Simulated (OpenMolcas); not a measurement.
# A workflow on BOF (fluoro(oxo)borane)

Wanted: the energy (HF/ANO-XS-MB), then the energy (CASSCF(6,6)/ANO-XS-VDZ), then the energy (CASPT2(6,6)/ANO-XS-VDZ) of BOF (fluoro(oxo)borane). 

The calculation is run with OpenMolcas 26.06.

### 1 The system as given

The species is BOF (3 atoms), meant as a singlet with charge 0. As SMILES, `O=BF`. Geometry: relaxed at PBE0-D4/def2-TZVP.

Bond lengths: O1–B2 1.206 Å, B2–F3 1.282 Å. Angles: O1–B2–F3 180.0°.

### 2 A single-point energy at HF/ANO-XS-MB (DKH2) (run 1)

File step1.input:

```
&gateway
  coord
  3
  angstrom
  O        0.983100      -0.565100       0.479900
  B        0.020300      -0.011600       0.009900
  F       -1.003400       0.576800      -0.489800
  basis
  ANO-XS-MB
  group
  NoSym

&seward
  relativistic
  R02E00

&scf
  prorbitals
  0
```

Started as:

```
$ export MOLCAS_MEM=1860
$ pymolcas step1.input > step1.log
```

The program printed:

```text
--- Start Module: gateway ---
[...]
--- Stop Module: gateway /rc=_RC_ALL_IS_WELL_ ---
--- Start Module: seward ---
[...]
      Basis functions           15
--- Stop Module: seward /rc=_RC_ALL_IS_WELL_ ---
--- Start Module: scf ---
[...]
       Convergence after   9 Iterations
[...]
::    Total SCF energy                               -198.9603690464
[...]
      Total spin, S                                     0.0000000000
[...]
      Total electronic charge=   22.000000
      Total            charge=   -0.000000
[...]
      Dipole Moment (debye):
      Origin of the operator (angstrom)=   -0.0677    0.0390   -0.0331
                   X= -1.6508E+00               Y=  9.4924E-01               Z= -8.0591E-01           Total=  2.0678E+00
      Quadrupole Moment (debye*angstrom):
[...]
--- Stop Module: scf /rc=_RC_ALL_IS_WELL_ ---
[...]
```

It took 1.6 s on 1 thread of Arm Neoverse V1, shared host; peak memory 0.37 GiB.

### 3 A single-point energy at CASSCF(6,6)/ANO-XS-VDZ (DKH2) (run 2)

File step2.input:

```
* BFO CASSCF
&GATEWAY
Coord
3
angstrom
O        0.983100      -0.565100       0.479900
B        0.020300      -0.011600       0.009900
F       -1.003400       0.576800      -0.489800
Basis=ANO-XS-MB
Group=NoSym
&SEWARD
Relativistic=R02E00
&RASSCF
FileOrb=$CurrDir/step1.ScfOrb
Spin=1
Nactel=6 0 0
Inactive=8
Ras2=6
OrbListing=Nothing
>>> COPY $Project.RunFile RUNFIL1
>>> COPY $Project.RasOrb INPORB
&GATEWAY
Coord
3
angstrom
O        0.983100      -0.565100       0.479900
B        0.020300      -0.011600       0.009900
F       -1.003400       0.576800      -0.489800
Basis=ANO-XS-VDZ
Group=NoSym
&SEWARD
Relativistic=R02E00
>>> COPY $Project.RunFile RUNFIL2
&EXPBAS
&RASSCF
FileOrb=$Project.ExpOrb
Spin=1
Nactel=6 0 0
Inactive=8
Ras2=6
OrbListing=Nothing
OrbAppear=Compact
```

Started as:

```
$ export MOLCAS_MEM=1860
$ pymolcas step2.input > step2.log
```

The program printed:

```text
--- Start Module: gateway ---
[...]
--- Stop Module: gateway /rc=_RC_ALL_IS_WELL_ ---
[...]
      Basis functions           15
[...]
      Number of active orbitals                  6
[...]
      Spin quantum number                      0.0
[...]
      Active orbitals                            6
[...]
      Number of CSFs                           175
[...]
      Number of root(s) required                 1
[...]
      Convergence after 10 iterations
[...]
      printout of CI-coefficients larger than  0.05 for root  1
      energy=    -199.037133
      conf/sym  111111     Coeff  Weight
             1  222000  -0.97347 0.94764
            11  220200   0.09344 0.00873
            18  2udud0  -0.08521 0.00726
            26  u2du0d   0.06374 0.00406
            31  202020   0.09344 0.00873
            39  ud20ud  -0.06374 0.00406
[...]
      Natural orbitals and occupation numbers for root  1
      sym 1:   1.981150   1.955356   1.955356   0.043783   0.043783   0.020572
      ************************************************************************************************************************
      *                                                    Final results                                                     *
[...]
::    RASSCF root number  1 Total energy:   -199.03713312
[...]
      Basis functions           27
[...]
--- Start Module: expbas ---
[...]
--- Stop Module: expbas /rc=_RC_ALL_IS_WELL_ ---
--- Start Module: rasscf ---
[...]
      Convergence after 14 iterations
[...]
      Natural orbitals and occupation numbers for root  1
      sym 1:   1.976113   1.958503   1.958503   0.041326   0.041326   0.024230
      ************************************************************************************************************************
      *                                                    Final results                                                     *
[...]
::    RASSCF root number  1 Total energy:   -199.25436527
[...]
      Total electronic charge=   22.000000
      Total            charge=   -0.000000
[...]
      Dipole Moment (debye):
      Origin of the operator (angstrom)=   -0.0677    0.0390   -0.0331
                   X= -9.5985E-01               Y=  5.5196E-01               Z= -4.6860E-01           Total=  1.2023E+00
      Quadrupole Moment (debye*angstrom):
[...]
--- Stop Module: rasscf /rc=_RC_ALL_IS_WELL_ ---
[...]
```

It took 4.2 s on 1 thread of Arm Neoverse V1, shared host; peak memory 0.37 GiB.

### 4 A single-point energy at CASPT2(6,6)/ANO-XS-VDZ (DKH2, ipea shift 0.25 Eh, pt2 variant SS) (run 3)

File step3.inp:

```
* BFO CASPT2

&gateway
 coord
 3
 angstrom
 O        0.983100      -0.565100       0.479900
 B        0.020300      -0.011600       0.009900
 F       -1.003400       0.576800      -0.489800
 basis=ANO-XS-VDZ
 group=NoSym

&seward
 relativistic=R02E00

&rasscf
 fileorb=$CurrDir/step2.RasOrb
 spin=1
 nactel=6 0 0
 inactive=8
 ras2=6
 orblisting=Nothing
 orbappear=Compact

&caspt2
 imaginary=0.2
```

Started as:

```
$ export MOLCAS_MEM=1860
$ pymolcas step3.inp > step3.log
```

The program printed:

```text
--- Start Module: gateway ---
[...]
--- Stop Module: gateway /rc=_RC_ALL_IS_WELL_ ---
[...]
      Basis functions           27
[...]
--- Start Module: rasscf ---
[...]
      Number of active orbitals                  6
[...]
      Spin quantum number                      0.0
[...]
      Active orbitals                            6
[...]
      Number of CSFs                           175
[...]
      Number of root(s) required                 1
[...]
      Convergence after  4 iterations
[...]
      printout of CI-coefficients larger than  0.05 for root  1
      energy=    -199.254365
      conf/sym  111111     Coeff  Weight
             1  222000  -0.97379 0.94826
            11  220200   0.09391 0.00882
            18  2udud0  -0.08283 0.00686
            26  u2du0d   0.06910 0.00477
            31  202020   0.09391 0.00882
            39  ud20ud  -0.06910 0.00477
[...]
      Natural orbitals and occupation numbers for root  1
      sym 1:   1.976113   1.958503   1.958503   0.041326   0.041326   0.024230
      ************************************************************************************************************************
      *                                                    Final results                                                     *
[...]
::    RASSCF root number  1 Total energy:   -199.25436527
[...]
      Total electronic charge=   22.000000
      Total            charge=   -0.000000
[...]
      Dipole Moment (debye):
      Origin of the operator (angstrom)=   -0.0677    0.0390   -0.0331
                   X= -9.5984E-01               Y=  5.5195E-01               Z= -4.6859E-01           Total=  1.2023E+00
      Quadrupole Moment (debye*angstrom):
[...]
--- Stop Module: rasscf /rc=_RC_ALL_IS_WELL_ ---
--- Start Module: caspt2 ---
[...]
      E2 (Variational):          -0.1747790376
      Total energy:            -199.4291443122
[...]
      Reference weight:           0.95422
[...]
::    CASPT2 Root  1     Total energy:   -199.42914431
[...]
--- Stop Module: caspt2 /rc=_RC_ALL_IS_WELL_ ---
[...]
```

Wall time 2.1 s (1 thread of Arm Neoverse V1, shared host); peak memory 0.37 GiB.

### 5 Results

| quantity | value |
| --- | --- |
| run 1, HF/ANO-XS-MB: total energy | -198.96037 Eh |
| run 1, HF/ANO-XS-MB: dipole moment | 2.07 D |
| run 1, HF/ANO-XS-MB: HOMO energy | -16.22 eV |
| run 1, HF/ANO-XS-MB: LUMO energy | 3.57 eV |
| run 1, HF/ANO-XS-MB: HOMO–LUMO gap | 19.79 eV |
| run 2, CASSCF(6,6)/ANO-XS-VDZ: total energy | -199.25437 Eh |
| run 2, CASSCF(6,6)/ANO-XS-VDZ: dipole moment (CASSCF density) | 1.20 D |
| run 3, CASPT2(6,6)/ANO-XS-VDZ: total energy | -199.42914 Eh |
| run 3, CASPT2(6,6)/ANO-XS-VDZ: dipole moment (CASSCF density) | 1.20 D |

**Reading.** Mulliken charges (run 1, HF/ANO-XS-MB) run from -0.78 on O1 to +1.33 on B2; they depend strongly on the basis. Mulliken charges (run 2, CASSCF(6,6)/ANO-XS-VDZ) run from -0.30 on F3 to +0.52 on B2. Mulliken charges (run 3, CASPT2(6,6)/ANO-XS-VDZ) of the CASSCF density run from -0.30 on F3 to +0.52 on B2.
